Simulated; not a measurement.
Input:

Input:
```yaml
crystal:
  periodic: [false, false, false]
  atoms:
    - {symbol: C, position_ang: [-0.00000000, -0.00000000, -0.00000000]}
    - {symbol: H, position_ang: [0.00360111, 1.07859343, -0.02702022]}
    - {symbol: H, position_ang: [0.93257816, -0.54247981, 0.01097634]}
    - {symbol: H, position_ang: [-0.93617928, -0.53611362, 0.01604388]}
basis:
  gaussian:
    orbitals: def2-TZVP
hamiltonian:
  xc: {name: HF}
magnetization: {spin_polarized: true, initial_magnetization: 1}
relax: {f_tol: 0.003, max_steps: 100}
```

### Question
Predict the final energy.

### Answer
-39.57781 Eh (HF/def2-TZVP). The basis has 49 functions.
